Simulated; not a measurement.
Born–Oppenheimer molecular dynamics of H3N + N2 (6 atoms, charge 0, multiplicity 1). It starts from a relaxed structure.

All numbers below come from RKS PBE/def2-SVP.

| Quantity | Value |
| --- | --- |
| ensemble | NVE (velocity Verlet) |
| time step | 0.25 fs |
| steps asked | 500 |
| starting velocities drawn for | 500 K |
| seed | 123461 |

Frames 5 fs apart, positions in Å, forces in eV/Å.

Velocities at 5.0 fs (Å/ps):

```
N 2.41 -1.17 1.01
H 7.50 3.76 -13.12
H -3.19 -8.05 13.89
H -31.91 3.01 4.64
N -1.10 0.62 -4.00
N 0.67 0.64 2.60
```

```xyz
6
Properties=species:S:1:pos:R:3:forces:R:3 time_fs=5.0 energy_less_start_eV=0.153 T=204
N 0.130 0.210 -0.922 -1.07 -1.10 -0.27
H -0.188 -0.787 -0.903 0.75 -0.05 0.54
H -0.783 0.500 -1.346 0.79 0.82 -0.24
H 0.842 0.164 -1.680 -0.47 0.34 -0.04
N -0.249 -0.501 2.055 -0.52 -1.21 -1.02
N 0.088 0.292 2.741 0.52 1.21 1.03
6
Properties=species:S:1:pos:R:3:forces:R:3 time_fs=10.0 energy_less_start_eV=0.048 T=408
N 0.130 0.197 -0.913 0.26 -0.41 -0.68
H -0.088 -0.814 -0.898 0.03 -0.11 0.32
H -0.749 0.559 -1.302 -0.30 0.32 0.02
H 0.738 0.223 -1.760 0.01 0.21 0.32
N -0.256 -0.499 2.035 0.65 1.50 1.39
N 0.092 0.296 2.754 -0.66 -1.51 -1.38
6
Properties=species:S:1:pos:R:3:forces:R:3 time_fs=15.0 energy_less_start_eV=0.115 T=278
N 0.129 0.178 -0.914 0.31 0.86 -0.90
H 0.021 -0.847 -0.824 -0.58 0.38 -0.21
H -0.735 0.670 -1.238 -0.10 -0.93 0.68
H 0.666 0.315 -1.794 0.37 -0.31 0.42
N -0.254 -0.480 2.030 -0.33 -0.74 -0.67
N 0.088 0.283 2.752 0.33 0.73 0.68
6
Properties=species:S:1:pos:R:3:forces:R:3 time_fs=20.0 energy_less_start_eV=0.040 T=422
N 0.133 0.172 -0.925 0.65 0.64 0.19
H 0.013 -0.829 -0.784 -0.13 -0.28 -0.23
H -0.775 0.616 -1.047 -0.34 -0.08 -0.10
H 0.684 0.359 -1.776 -0.18 -0.28 0.12
N -0.256 -0.469 2.018 -0.24 -0.51 -0.49
N 0.089 0.278 2.758 0.24 0.51 0.50
6
Properties=species:S:1:pos:R:3:forces:R:3 time_fs=25.0 energy_less_start_eV=0.162 T=186
N 0.142 0.174 -0.930 -0.86 -0.71 1.53
H -0.020 -0.839 -0.802 0.53 0.16 -0.26
H -0.838 0.522 -0.876 0.83 0.39 -0.78
H 0.688 0.349 -1.770 -0.49 0.16 -0.49
N -0.262 -0.464 2.000 0.65 1.39 1.43
N 0.091 0.280 2.769 -0.65 -1.39 -1.43
6
Properties=species:S:1:pos:R:3:forces:R:3 time_fs=30.0 energy_less_start_eV=0.051 T=401
N 0.145 0.168 -0.914 1.22 -0.19 -0.31
H 0.044 -0.851 -0.875 0.00 -0.20 0.01
H -0.800 0.525 -0.862 -0.58 0.38 -0.33
H 0.570 0.366 -1.850 -0.63 0.02 0.62
N -0.259 -0.444 1.998 -0.60 -1.21 -1.28
N 0.087 0.265 2.765 0.60 1.21 1.29
6
Properties=species:S:1:pos:R:3:forces:R:3 time_fs=35.0 energy_less_start_eV=0.107 T=293
N 0.158 0.158 -0.897 -0.49 0.60 -0.70
H 0.107 -0.879 -0.945 -0.54 0.38 0.19
H -0.809 0.573 -0.917 0.37 -0.93 0.60
H 0.375 0.401 -1.876 0.66 -0.03 -0.12
N -0.264 -0.436 1.983 0.07 0.14 0.23
N 0.089 0.264 2.774 -0.07 -0.16 -0.20
6
Properties=species:S:1:pos:R:3:forces:R:3 time_fs=40.0 energy_less_start_eV=0.081 T=344
N 0.169 0.157 -0.892 -0.03 0.46 -1.29
H 0.065 -0.862 -0.978 0.01 -0.28 0.12
H -0.809 0.464 -0.847 -0.50 0.02 0.61
H 0.298 0.427 -1.901 0.52 -0.18 0.52
N -0.268 -0.428 1.970 0.50 0.98 1.22
N 0.091 0.261 2.781 -0.50 -0.99 -1.18
6
Properties=species:S:1:pos:R:3:forces:R:3 time_fs=45.0 energy_less_start_eV=0.130 T=250
N 0.173 0.161 -0.902 -1.45 -1.15 0.83
H 0.028 -0.874 -0.979 0.71 0.27 -0.01
H -0.847 0.345 -0.664 1.07 0.60 -0.55
H 0.340 0.432 -1.875 -0.32 0.29 -0.30
N -0.267 -0.409 1.971 -0.77 -1.39 -1.65
N 0.087 0.247 2.775 0.76 1.38 1.67
6
Properties=species:S:1:pos:R:3:forces:R:3 time_fs=50.0 energy_less_start_eV=0.069 T=366
N 0.163 0.149 -0.905 1.23 -0.29 -0.44
H 0.134 -0.871 -0.984 0.16 -0.26 -0.06
H -0.757 0.367 -0.557 -0.88 0.58 -0.13
H 0.321 0.494 -1.875 -0.51 -0.02 0.59
N -0.274 -0.405 1.954 0.37 0.70 0.94
N 0.092 0.248 2.787 -0.37 -0.70 -0.90
6
Properties=species:S:1:pos:R:3:forces:R:3 time_fs=55.0 energy_less_start_eV=0.126 T=257
N 0.163 0.133 -0.906 -0.21 0.76 0.56
H 0.268 -0.890 -0.996 -0.66 0.39 0.07
H -0.749 0.475 -0.521 0.65 -1.04 -0.22
H 0.211 0.566 -1.825 0.21 -0.09 -0.49
N -0.277 -0.394 1.948 0.26 0.45 0.69
N 0.093 0.242 2.789 -0.25 -0.46 -0.62
6
Properties=species:S:1:pos:R:3:forces:R:3 time_fs=60.0 energy_less_start_eV=0.121 T=266
N 0.168 0.129 -0.905 0.78 1.44 -0.70
H 0.275 -0.875 -1.003 -0.43 -0.32 -0.16
H -0.709 0.407 -0.487 -0.66 -0.45 0.47
H 0.132 0.602 -1.832 0.30 -0.65 0.31
N -0.278 -0.378 1.949 -0.75 -1.24 -1.59
N 0.091 0.231 2.785 0.76 1.22 1.67
```

Of the whole run (125 fs, mean temperature of the second half 257 K): The conserved energy stayed within 0.09 meV per atom of its start (net change 0.0077 meV per atom), so the integration is sound. The temperature averaged 0.51 of the 500 K drawn at the start: a run that starts near a minimum puts about half its kinetic energy into the potential. A run of 0.12 ps of so small a system gives no equilibrium averages.

Time of the run: 12 min on 1 thread of Intel(R) Xeon(R) Processor @ 2.50GHz (Skylake/Cascade Lake) (shared host), peak memory 0.09 GiB.
